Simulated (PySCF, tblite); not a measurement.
# C5H8: protonation, NMR shifts

Wanted: protonation, NMR shifts for C5H8 (`C=C/C=C/C`).

Computed with tblite 0.8.0 and PySCF 2.14.0 and routines of our own; the level stands in each step. Atoms count from 0.

### Step 1. The system as given

13 atoms, charge 0, multiplicity 1; geometry from: start built from the parent or by distance geometry.

### Step 2. Relaxing the molecule with GFN2-xTB

Job settings and geometry (Å):

```
{"job": {"kind": "relax", "xc": "GFN2-xTB", "basis": "xTB"}, "charge": 0, "multiplicity": 1}
C     -2.557200     0.481400     0.245200
C     -1.479600    -0.105400    -0.197600
C     -0.119800     0.233400     0.348400
C      0.894200    -0.395800    -0.157600
C      2.296700    -0.189900     0.279000
H     -3.536500     0.158600    -0.200000
H     -2.550800     1.278900     0.993000
H     -1.578900    -0.875500    -0.922300
H      0.021800     0.993900     1.090200
H      0.710700    -1.185600    -0.893700
H      2.348900     0.860000     0.615900
H      2.634500    -0.918100     1.041400
H      2.907200    -0.334800    -0.645500
```

Command:

```console
$ OMP_NUM_THREADS=1 python redox_run.py task.json out
```

One launch serves the whole session: the jobs run in the order shown.

The log of the run:

```text
step      E/eV     max force
  0    -400.29650    2.849
  1    -400.45739    1.737
  2    -400.52505    0.639
  3    -400.56241    0.422
  4    -400.59382    0.432
  5    -400.60702    0.262
  6    -400.61556    0.313
  7    -400.62180    0.249
  8    -400.62598    0.152
  9    -400.62829    0.152
 10    -400.63023    0.143
 11    -400.63235    0.127
 12    -400.63401    0.109
 13    -400.63521    0.102
 14    -400.63621    0.089
 15    -400.63716    0.104
 16    -400.63796    0.065
 17    -400.63866    0.078
 18    -400.63941    0.082
 19    -400.64027    0.116
 20    -400.64119    0.106
 21    -400.64209    0.083
 22    -400.64312    0.093
 23    -400.64452    0.126
 24    -400.64617    0.167
 25    -400.64753    0.131
 26    -400.64842    0.066
 27    -400.64905    0.060
 28    -400.64964    0.083
 29    -400.65011    0.074
 30    -400.65039    0.043
 31    -400.65059    0.040
 32    -400.65081    0.046
 33    -400.65108    0.052
 34    -400.65133    0.042
 35    -400.65154    0.040
 36    -400.65175    0.048
 37    -400.65199    0.049
 38    -400.65225    0.047
 39    -400.65251    0.043
 40    -400.65282    0.069
 41    -400.65323    0.090
 42    -400.65373    0.084
 43    -400.65416    0.046
 44    -400.65445    0.046
 45    -400.65473    0.056
 46    -400.65510    0.080
 47    -400.65559    0.079
 48    -400.65615    0.068
 49    -400.65667    0.067
 50    -400.65708    0.048
 51    -400.65740    0.051
 52    -400.65759    0.040
 53    -400.65765    0.037
 54    -400.65784    0.026
 55    -400.65793    0.025
 56    -400.65802    0.017
 57    -400.65805    0.015
 58    -400.65809    0.016
 59    -400.65813    0.023
 60    -400.65819    0.022
 61    -400.65824    0.017
 62    -400.65828    0.017
 63    -400.65833    0.020
 64    -400.65842    0.037
 65    -400.65859    0.052
 66    -400.65883    0.058
 67    -400.65901    0.040
 68    -400.65907    0.021
 69    -400.65911    0.014
 70    -400.65915    0.017
 71    -400.65919    0.020
 72    -400.65922    0.013
 73    -400.65924    0.012
 74    -400.65926    0.013
 75    -400.65927    0.010
```

The steps of the relaxation: (not every step is listed)

| step | energy from step 0 (eV) | largest force (eV/Å) |
| --- | --- | --- |
| 0 | 0.0000 | 2.8494 |
| 1 | -0.1609 | 1.7369 |
| 2 | -0.2286 | 0.6394 |
| 3 | -0.2659 | 0.4218 |
| 4 | -0.2973 | 0.4323 |
| 5 | -0.3105 | 0.2624 |
| 6 | -0.3191 | 0.3133 |
| 7 | -0.3253 | 0.2487 |
| 8 | -0.3295 | 0.1521 |
| 14 | -0.3397 | 0.0885 |
| 20 | -0.3447 | 0.1063 |
| 26 | -0.3519 | 0.0664 |
| 32 | -0.3543 | 0.0462 |
| 38 | -0.3558 | 0.0472 |
| 44 | -0.3580 | 0.0462 |
| 50 | -0.3606 | 0.0477 |
| 56 | -0.3615 | 0.0166 |
| 62 | -0.3618 | 0.0173 |
| 68 | -0.3626 | 0.0209 |
| 70 | -0.3627 | 0.0170 |
| 71 | -0.3627 | 0.0201 |
| 72 | -0.3627 | 0.0135 |
| 73 | -0.3627 | 0.0121 |
| 74 | -0.3628 | 0.0126 |
| 75 | -0.3628 | 0.0100 |

Distances of close pairs at the start and the end, largest changes first:

| bond | before (Å) | after (Å) | change (Å) |
| --- | --- | --- | --- |
| C1–C2 | 1.504 | 1.445 | -0.059 |
| C0–H5 | 1.123 | 1.076 | -0.047 |
| C2–C3 | 1.296 | 1.332 | +0.036 |
| C4–H12 | 1.117 | 1.090 | -0.027 |
| C0–C1 | 1.304 | 1.329 | +0.024 |
| C1–H7 | 1.062 | 1.083 | +0.021 |
| C4–H11 | 1.107 | 1.090 | -0.017 |
| C4–H10 | 1.104 | 1.087 | -0.017 |

The next job starts from the end point, and lists it.

### Step 3. Harmonic vibrations with GFN2-xTB

Job settings and geometry (Å):

```
{"job": {"kind": "ir", "xc": "GFN2-xTB", "basis": "xTB"}, "charge": 0, "multiplicity": 1}
C     -2.589572     0.537149     0.226191
C     -1.513587    -0.138577    -0.163183
C     -0.166889     0.187714     0.246767
C      0.912128    -0.488907    -0.143101
C      2.308467    -0.170814     0.266707
H     -3.581078     0.268213    -0.094476
H     -2.513313     1.387722     0.883476
H     -1.617251    -0.988352    -0.826042
H     -0.060792     1.037086     0.910064
H      0.801131    -1.337302    -0.807437
H      2.335949     0.689553     0.930831
H      2.756153    -1.023941     0.777186
H      2.919876     0.041427    -0.610788
```

The log of the run:

```text
mode    cm-1     km/mol
  1     114.7      0.81
  2     172.3      0.07
  3     196.7      0.60
  4     241.8      1.13
  5     446.0      0.16
  6     480.4      0.17
  7     616.9      0.00
  8     772.8      0.25
  9     879.0     15.97
 10     923.1      6.58
 11     981.3      0.67
 12     985.8     13.72
 13    1024.6     20.61
 14    1039.7     11.30
 15    1121.8      9.16
 16    1187.1      1.62
 17    1240.7      5.82
 18    1290.8      0.05
 19    1306.1      0.39
 20    1401.1      3.51
 21    1415.1      0.05
 22    1475.6      4.63
 23    1483.6     10.54
 24    1669.0      3.85
 25    1691.6     29.59
 26    2989.7     29.33
 27    3006.3     36.72
 28    3038.3      2.66
 29    3046.6      6.09
 30    3050.3      3.31
 31    3061.3    149.32
 32    3101.4     25.56
 33    3130.4     57.75
ZPE 290.583  H(298)-E 309.632  G(298)-E 214.369 kJ/mol  S 319.51 J/(mol K)
```

Which atoms move in the most intense modes:

| cm⁻¹ | km/mol | atoms |
| --- | --- | --- |
| 879 | 16.0 | H5 54 %, C0 22 %, H6 13 % |
| 1025 | 20.6 | H12 21 %, H11 20 %, H7 18 %, C4 13 % |
| 1692 | 29.6 | C3 48 %, C2 45 % |
| 2990 | 29.3 | H12 46 %, H11 45 % |
| 3006 | 36.7 | H11 48 %, H12 47 % |
| 3061 | 149.3 | H8 40 %, H7 27 %, H9 19 % |
| 3101 | 25.6 | H6 70 %, H5 25 % |
| 3130 | 57.8 | H5 68 %, H6 22 % |

### Step 4. Optimising the geometry at PBE0-D3(BJ)/def2-SVP

The job, as its differences from that of step 3:

```diff
@@ -1,2 +1,2 @@
-{"job": {"kind": "ir", "xc": "GFN2-xTB", "basis": "xTB"}, "charge": 0, "multiplicity": 1}
+{"job": {"xc": "PBE0", "basis": "def2-SVP", "d3": "d3bj", "grid": 1, "kind": "geom"}, "charge": 0, "multiplicity": 1}
 C     -2.589572     0.537149     0.226191
```

The log of the run:

```text
step   0  E = -194.93022817  max force = 0.013812
step   1  E = -194.93190361  max force = 0.002062
step   2  E = -194.93192454  max force = 0.000172
step   3  E = -194.93192421  max force = 0.000098
optimisation converged
```

Wall time 11 s (1 thread of Arm Neoverse V2, shared host).

Relaxation path:

| step | energy from step 0 (eV) | largest force component (eV/Å) |
| --- | --- | --- |
| 0 | 0.0000 | 0.7102 |
| 1 | -0.0456 | 0.1060 |
| 2 | -0.0462 | 0.0088 |
| 3 | -0.0462 | 0.0050 |

Close pairs (by a distance rule), those that changed most:

| bond | before (Å) | after (Å) | change (Å) |
| --- | --- | --- | --- |
| C0–H6 | 1.078 | 1.095 | +0.017 |
| C0–H5 | 1.076 | 1.092 | +0.016 |
| C3–H9 | 1.083 | 1.098 | +0.015 |
| C2–H8 | 1.083 | 1.098 | +0.015 |
| C1–H7 | 1.083 | 1.097 | +0.014 |
| C4–H12 | 1.090 | 1.103 | +0.013 |
| C4–H11 | 1.090 | 1.103 | +0.013 |
| C4–H10 | 1.087 | 1.100 | +0.013 |

The next job starts from the end point, and lists it.

| at the end point | value |
| --- | --- |
| point group (found at 0.08 Å tolerance) | Cs |
| rotational constants (GHz, main isotopes) | 28.643, 2.155, 2.030 |
| dipole moment (D) | 0.67 |

### Step 5. Harmonic vibrations (C₅H₈): PBE0-D3(BJ)/def2-SVP

Job settings and geometry (Å):

```
{"job": {"xc": "PBE0", "basis": "def2-SVP", "d3": "d3bj", "grid": 2, "kind": "hessian"}, "charge": 0, "multiplicity": 1}
C     -2.618143     0.538153     0.206765
C     -1.520826    -0.135363    -0.167582
C     -0.168862     0.193377     0.248964
C      0.924830    -0.487714    -0.131766
C      2.322134    -0.174352     0.277854
H     -3.613502     0.247480    -0.136571
H     -2.552432     1.404922     0.871913
H     -1.626095    -0.999291    -0.835419
H     -0.054617     1.056530     0.917495
H      0.790004    -1.347955    -0.800823
H      2.364739     0.695527     0.949529
H      2.788144    -1.030355     0.795057
H      2.956756     0.038546    -0.599355
```

The log of the run:

```text
coarse grid: 10392 points
cycle   1  E = -194.8704104141  dE =  3.400e-01  |g| = 3.197e-01  |ddm| = 3.589e+00
cycle   2  E = -194.8747399152  dE = -4.330e-03  |g| = 3.062e-01  |ddm| = 7.124e-01
cycle   3  E = -194.9011492717  dE = -2.641e-02  |g| = 3.246e-02  |ddm| = 3.528e-01
cycle   4  E = -194.9011785693  dE = -2.930e-05  |g| = 3.106e-02  |ddm| = 5.889e-02
cycle   5  E = -194.9014363500  dE = -2.578e-04  |g| = 3.227e-03  |ddm| = 3.142e-02
cycle   6  E = -194.9014386477  dE = -2.298e-06  |g| = 1.347e-03  |ddm| = 4.328e-03
final grid: 99016 points
cycle   7  E = -194.9319424343  dE = -1.833e-05  |g| = 6.848e-03  |ddm| = 2.990e-02
cycle   8  E = -194.9319375305  dE =  4.904e-06  |g| = 8.019e-03  |ddm| = 1.596e-02
cycle   9  E = -194.9319552319  dE = -1.770e-05  |g| = 1.729e-03  |ddm| = 9.558e-03
cycle  10  E = -194.9319560700  dE = -8.381e-07  |g| = 1.027e-04  |ddm| = 1.744e-03
cycle  11  E = -194.9319560714  dE = -1.416e-09  |g| = 7.397e-05  |ddm| = 1.773e-04
cycle  12  E = -194.9319560727  dE = -1.309e-09  |g| = 2.012e-05  |ddm| = 7.936e-05
cycle  13  E = -194.9319560728  dE = -9.936e-11  |g| = 5.093e-06  |ddm| = 2.368e-05
converged SCF energy = -194.9319560728

mode    cm-1
  1     138.1
  2     196.7
  3     213.4
  4     262.6
  5     450.7
  6     485.5
  7     648.9
  8     851.4
  9     907.5
 10     927.2
 11     984.1
 12     984.7
 13    1047.7
 14    1051.2
 15    1121.1
 16    1212.2
 17    1275.0
 18    1307.0
 19    1318.8
 20    1391.2
 21    1429.2
 22    1446.5
 23    1458.7
 24    1700.7
 25    1763.4
 26    3040.2
 27    3113.7
 28    3149.2
 29    3155.9
 30    3161.5
 31    3164.2
 32    3171.2
 33    3269.0
ZPE 297.861  H(298)-E 316.389  G(298)-E 222.269 kJ/mol  S 315.68 J/(mol K)
```

It took 2.5 min on 1 thread of Arm Neoverse V2, shared host; peak memory 1.6 GiB.

Zero-point energy 297.86 kJ/mol (xTB gave 290.58).

### Step 6. Single point (C5H8): wB97X-D3(BJ)/def2-TZVP

Geometry: PBE0-D3(BJ)/def2-SVP.

The job, as its differences from that of step 5:

```diff
@@ -1,2 +1,2 @@
-{"job": {"xc": "PBE0", "basis": "def2-SVP", "d3": "d3bj", "grid": 2, "kind": "hessian"}, "charge": 0, "multiplicity": 1}
+{"job": {"kind": "sp", "xc": "wB97X", "basis": "def2-TZVP", "d3": "d3bj", "grid": 2}, "charge": 0, "multiplicity": 1}
 C     -2.618143     0.538153     0.206765
```

The log of the run:

```text
coarse grid: 10392 points
cycle   1  E = -195.4799409610  dE =  5.889e-01  |g| = 2.281e-01  |ddm| = 2.513e+00
cycle   2  E = -195.4954962167  dE = -1.556e-02  |g| = 9.811e-02  |ddm| = 3.219e-01
cycle   3  E = -195.4978377972  dE = -2.342e-03  |g| = 3.860e-02  |ddm| = 1.169e-01
cycle   4  E = -195.4982560649  dE = -4.183e-04  |g| = 1.359e-02  |ddm| = 4.761e-02
cycle   5  E = -195.4983049028  dE = -4.884e-05  |g| = 2.523e-03  |ddm| = 1.261e-02
cycle   6  E = -195.4983091081  dE = -4.205e-06  |g| = 6.765e-04  |ddm| = 5.869e-03
final grid: 99016 points
cycle   7  E = -195.4820658144  dE = -3.717e-05  |g| = 2.421e-03  |ddm| = 4.417e-02
cycle   8  E = -195.4820668861  dE = -1.072e-06  |g| = 1.377e-03  |ddm| = 4.752e-03
cycle   9  E = -195.4820673163  dE = -4.301e-07  |g| = 2.379e-04  |ddm| = 1.029e-03
cycle  10  E = -195.4820673306  dE = -1.432e-08  |g| = 1.437e-04  |ddm| = 4.349e-04
cycle  11  E = -195.4820673359  dE = -5.284e-09  |g| = 1.884e-05  |ddm| = 1.253e-04
converged SCF energy = -195.4820673359
```

Run time: 7 s. Hardware: 1 thread of Arm Neoverse V2, shared host; peak memory 0.67 GiB.

### Step 7. Relaxing the molecule with GFN2-xTB

This step treats C5H9+, `C/C=C/[CH+]C`.

Job settings and geometry (Å):

```
{"job": {"kind": "relax", "xc": "GFN2-xTB", "basis": "xTB"}, "charge": 1, "multiplicity": 1}
C     -2.601900     0.532000     0.201500
C     -1.531600    -0.126700    -0.190600
C     -0.151400     0.185800     0.252200
C      0.922300    -0.473100    -0.152400
C      2.318900    -0.178200     0.289200
H     -3.624500     0.245800    -0.145300
H     -2.552000     1.410800     0.860900
H     -1.614600    -0.990300    -0.830400
H     -0.045600     1.049700     0.916300
H      0.780600    -1.350600    -0.795500
H      2.357800     0.691600     0.942700
H      2.779700    -1.037100     0.794900
H      2.945600     0.040900    -0.582800
H     -2.365400     1.132500    -0.643500
```

The log of the run:

```text
step      E/eV     max force
  0    -401.34560    7.165
  1    -401.83712    3.630
  2    -402.07476    1.974
  3    -402.30823    1.281
  4    -402.40939    1.004
  5    -402.49074    0.718
  6    -402.53166    0.670
  7    -402.56056    0.606
  8    -402.58331    0.491
  9    -402.60365    0.391
 10    -402.62009    0.375
 11    -402.63272    0.315
 12    -402.63942    0.201
 13    -402.64274    0.113
 14    -402.64422    0.103
 15    -402.64515    0.109
 16    -402.64621    0.121
 17    -402.64770    0.136
 18    -402.64980    0.156
 19    -402.65231    0.165
 20    -402.65478    0.120
 21    -402.65701    0.132
 22    -402.65914    0.129
 23    -402.66132    0.136
 24    -402.66348    0.153
 25    -402.66534    0.123
 26    -402.66667    0.092
 27    -402.66754    0.091
 28    -402.66818    0.071
 29    -402.66876    0.056
 30    -402.66930    0.056
 31    -402.66979    0.063
 32    -402.67022    0.057
 33    -402.67061    0.061
 34    -402.67102    0.063
 35    -402.67148    0.058
 36    -402.67200    0.064
 37    -402.67255    0.083
 38    -402.67317    0.108
 39    -402.67407    0.127
 40    -402.67528    0.126
 41    -402.67680    0.113
 42    -402.67829    0.119
 43    -402.67976    0.096
 44    -402.68099    0.115
 45    -402.68257    0.102
 46    -402.68431    0.148
 47    -402.68662    0.074
 48    -402.68803    0.066
 49    -402.68866    0.052
 50    -402.68886    0.065
 51    -402.68910    0.053
 52    -402.68928    0.027
 53    -402.68941    0.021
 54    -402.68949    0.020
 55    -402.68955    0.017
 56    -402.68960    0.016
 57    -402.68965    0.017
 58    -402.68969    0.017
 59    -402.68974    0.015
 60    -402.68978    0.017
 61    -402.68982    0.017
 62    -402.68985    0.016
 63    -402.68989    0.017
 64    -402.68995    0.018
 65    -402.69000    0.018
 66    -402.69004    0.018
 67    -402.69007    0.017
 68    -402.69012    0.016
 69    -402.69018    0.015
 70    -402.69023    0.013
 71    -402.69026    0.014
 72    -402.69028    0.012
 73    -402.69030    0.011
 74    -402.69032    0.010
 75    -402.69034    0.009
```

Step by step: (not every step is listed)

| step | energy from step 0 (eV) | largest force (eV/Å) |
| --- | --- | --- |
| 0 | 0.0000 | 7.1650 |
| 1 | -0.4915 | 3.6302 |
| 2 | -0.7292 | 1.9737 |
| 3 | -0.9626 | 1.2808 |
| 4 | -1.0638 | 1.0040 |
| 5 | -1.1451 | 0.7182 |
| 6 | -1.1861 | 0.6704 |
| 7 | -1.2150 | 0.6063 |
| 8 | -1.2377 | 0.4915 |
| 14 | -1.2986 | 0.1027 |
| 20 | -1.3092 | 0.1197 |
| 26 | -1.3211 | 0.0917 |
| 32 | -1.3246 | 0.0573 |
| 38 | -1.3276 | 0.1075 |
| 44 | -1.3354 | 0.1150 |
| 50 | -1.3433 | 0.0647 |
| 56 | -1.3440 | 0.0162 |
| 62 | -1.3442 | 0.0163 |
| 68 | -1.3445 | 0.0158 |
| 70 | -1.3446 | 0.0134 |
| 71 | -1.3447 | 0.0136 |
| 72 | -1.3447 | 0.0121 |
| 73 | -1.3447 | 0.0107 |
| 74 | -1.3447 | 0.0103 |
| 75 | -1.3447 | 0.0091 |

Close pairs (by a distance rule), those that changed most:

| bond | before (Å) | after (Å) | change (Å) |
| --- | --- | --- | --- |
| C0–C1 | 1.316 | 1.445 | +0.128 |
| C1–C2 | 1.483 | 1.380 | -0.103 |
| C2–C3 | 1.323 | 1.380 | +0.057 |
| C3–C4 | 1.494 | 1.445 | -0.049 |
| C0–H13 | 1.063 | 1.096 | +0.033 |
| C0–H5 | 1.117 | 1.096 | -0.021 |
| C0–H6 | 1.100 | 1.087 | -0.013 |
| C2–H8 | 1.095 | 1.083 | -0.011 |

The next job starts from the end point, and lists it.

### Step 8. Vibrational analysis with GFN2-xTB

Job settings and geometry (Å):

```
{"job": {"kind": "ir", "xc": "GFN2-xTB", "basis": "xTB"}, "charge": 1, "multiplicity": 1}
C     -2.602777     0.697253     0.047565
C     -1.398040    -0.020365    -0.301081
C     -0.146553     0.251946     0.211773
C      0.970172    -0.471841    -0.152361
C      2.302618    -0.230950     0.351994
H     -3.360097    -0.008536     0.406670
H     -2.444869     1.485740     0.778495
H     -1.496162    -0.827896    -1.020319
H     -0.035668     1.060073     0.924651
H      0.851700    -1.283699    -0.863728
H      2.365299     0.613516     1.032944
H      2.674183    -1.137220     0.844897
H      2.998690    -0.102861    -0.484174
H     -3.060547     1.107797    -0.860207
```

The log of the run:

```text
mode    cm-1     km/mol
  1     115.8     19.77
  2     129.2      0.25
  3     186.7     15.62
  4     196.9      2.53
  5     252.0      0.01
  6     445.8      0.03
  7     476.3      0.10
  8     755.8     23.70
  9     772.8      0.13
 10     925.2     20.29
 11     927.4     52.69
 12     937.9      0.21
 13     971.9     99.98
 14     990.3     10.21
 15    1151.2    201.33
 16    1202.8      3.53
 17    1213.2     22.95
 18    1250.4    257.76
 19    1263.9      0.66
 20    1293.2    743.55
 21    1308.9      0.17
 22    1359.2      0.74
 23    1360.8     59.98
 24    1391.4     32.76
 25    1420.1     49.95
 26    1495.9     12.36
 27    1563.5    830.00
 28    2918.6      5.43
 29    2919.1     42.25
 30    2962.2    153.48
 31    2964.8     11.78
 32    3027.8      7.24
 33    3028.6      2.84
 34    3062.7      0.13
 35    3064.9      5.77
 36    3070.7      2.99
ZPE 313.290  H(298)-E 333.894  G(298)-E 236.986 kJ/mol  S 325.03 J/(mol K)
```

The strongest bands and the atoms that carry them (share of the mass-weighted mode):

| cm⁻¹ | km/mol | atoms |
| --- | --- | --- |
| 927 | 52.7 | C2 14 %, C1 13 %, C3 12 %, H8 12 % |
| 972 | 100.0 | H12 10 % |
| 1151 | 201.3 | C1 18 %, C3 18 %, C4 13 %, C0 13 % |
| 1250 | 257.8 | H8 60 % |
| 1293 | 743.5 | H12 20 %, H5 19 %, H13 19 %, H11 19 % |
| 1361 | 60.0 | H6 28 %, H10 28 %, H11 10 % |
| 1564 | 830.0 | C2 44 %, C1 20 %, C3 20 % |
| 2962 | 153.5 | H5 42 %, H13 30 %, H12 15 % |

### Step 9. Optimising the geometry at PBE0-D3(BJ)/def2-SVP

This step treats C5H9+, `C/C=C/[CH+]C`.

The job, as its differences from that of step 8:

```diff
@@ -1,2 +1,2 @@
-{"job": {"kind": "ir", "xc": "GFN2-xTB", "basis": "xTB"}, "charge": 1, "multiplicity": 1}
+{"job": {"xc": "PBE0", "basis": "def2-SVP", "d3": "d3bj", "grid": 1, "kind": "geom"}, "charge": 1, "multiplicity": 1}
 C     -2.602777     0.697253     0.047565
```

The log of the run:

```text
step   0  E = -195.26725232  max force = 0.007516
step   1  E = -195.26863827  max force = 0.001375
step   2  E = -195.26867316  max force = 0.000169
step   3  E = -195.26867440  max force = 0.000124
optimisation converged
```

Wall time 13 s (1 thread of Arm Neoverse V2, shared host).

Relaxation path:

| step | energy from step 0 (eV) | largest force component (eV/Å) |
| --- | --- | --- |
| 0 | 0.0000 | 0.3865 |
| 1 | -0.0377 | 0.0707 |
| 2 | -0.0387 | 0.0087 |
| 3 | -0.0387 | 0.0064 |

Close pairs (by a distance rule), those that changed most:

| bond | before (Å) | after (Å) | change (Å) |
| --- | --- | --- | --- |
| C1–H7 | 1.086 | 1.100 | +0.014 |
| C3–H9 | 1.086 | 1.100 | +0.014 |
| C4–H12 | 1.095 | 1.108 | +0.012 |
| C0–H5 | 1.096 | 1.108 | +0.012 |
| C4–H11 | 1.097 | 1.108 | +0.012 |
| C0–H13 | 1.096 | 1.108 | +0.012 |
| C2–H8 | 1.083 | 1.095 | +0.012 |
| C3–C4 | 1.445 | 1.455 | +0.010 |

The final coordinates are the input of the step that follows.

| at the end point | value |
| --- | --- |
| point group (found at 0.08 Å tolerance) | C2v |
| rotational constants (GHz, main isotopes) | 26.891, 2.066, 1.964 |

### Step 10. Harmonic vibrations (C₅H₉+, C/C=C/[CH+]C): PBE0-D3(BJ)/def2-SVP

Job settings and geometry (Å):

```
{"job": {"xc": "PBE0", "basis": "def2-SVP", "d3": "d3bj", "grid": 2, "kind": "hessian"}, "charge": 1, "multiplicity": 1}
C     -2.625752     0.699917     0.014499
C     -1.383079     0.003452    -0.280156
C     -0.140875     0.302592     0.256357
C      0.962086    -0.449088    -0.116393
C      2.322638    -0.255932     0.360989
H     -3.375372    -0.035298     0.367638
H     -2.523721     1.520300     0.734580
H     -1.437505    -0.832321    -0.992496
H     -0.031779     1.126215     0.969482
H      0.797762    -1.265151    -0.834715
H      2.439935     0.574684     1.066890
H      2.678333    -1.201763     0.816077
H      2.995384    -0.124305    -0.509113
H     -3.061506     1.071126    -0.934325
```

The log of the run:

```text
coarse grid: 11016 points
cycle   1  E = -195.2179195988  dE =  5.888e-01  |g| = 2.862e-01  |ddm| = 3.615e+00
cycle   2  E = -195.2151443348  dE =  2.775e-03  |g| = 3.092e-01  |ddm| = 7.041e-01
cycle   3  E = -195.2392727418  dE = -2.413e-02  |g| = 2.446e-02  |ddm| = 3.036e-01
cycle   4  E = -195.2393990822  dE = -1.263e-04  |g| = 1.016e-02  |ddm| = 3.280e-02
cycle   5  E = -195.2394262823  dE = -2.720e-05  |g| = 1.918e-03  |ddm| = 1.032e-02
cycle   6  E = -195.2394270768  dE = -7.945e-07  |g| = 6.016e-04  |ddm| = 2.042e-03
final grid: 104392 points
cycle   7  E = -195.2687002929  dE = -2.438e-05  |g| = 5.931e-03  |ddm| = 3.198e-02
cycle   8  E = -195.2687012583  dE = -9.654e-07  |g| = 5.738e-03  |ddm| = 1.089e-02
cycle   9  E = -195.2687101363  dE = -8.878e-06  |g| = 2.053e-04  |ddm| = 5.244e-03
cycle  10  E = -195.2687101442  dE = -7.902e-09  |g| = 1.047e-04  |ddm| = 2.721e-04
cycle  11  E = -195.2687101469  dE = -2.771e-09  |g| = 2.648e-05  |ddm| = 1.369e-04
cycle  12  E = -195.2687101471  dE = -1.851e-10  |g| = 7.800e-06  |ddm| = 3.980e-05
cycle  13  E = -195.2687101471  dE = -1.603e-11  |g| = 2.524e-06  |ddm| = 1.008e-05
converged SCF energy = -195.2687101471

mode    cm-1
  1     108.9
  2     137.4
  3     188.1
  4     200.1
  5     298.5
  6     453.5
  7     479.3
  8     764.9
  9     848.3
 10     896.0
 11     944.0
 12    1005.2
 13    1036.1
 14    1078.1
 15    1146.8
 16    1216.0
 17    1263.7
 18    1281.9
 19    1309.8
 20    1323.8
 21    1343.6
 22    1401.5
 23    1403.6
 24    1406.6
 25    1438.3
 26    1555.9
 27    1669.6
 28    3019.9
 29    3023.0
 30    3080.7
 31    3081.0
 32    3169.6
 33    3171.3
 34    3205.9
 35    3206.1
 36    3209.0
ZPE 325.182  H(298)-E 345.398  G(298)-E 249.183 kJ/mol  S 322.71 J/(mol K)
```

Run time: 3.1 min. Hardware: 1 thread of Arm Neoverse V2, shared host; peak memory 1.7 GiB.

Zero-point energy 325.18 kJ/mol (xTB gave 313.29).

(Part 1 of 4 ends here.)
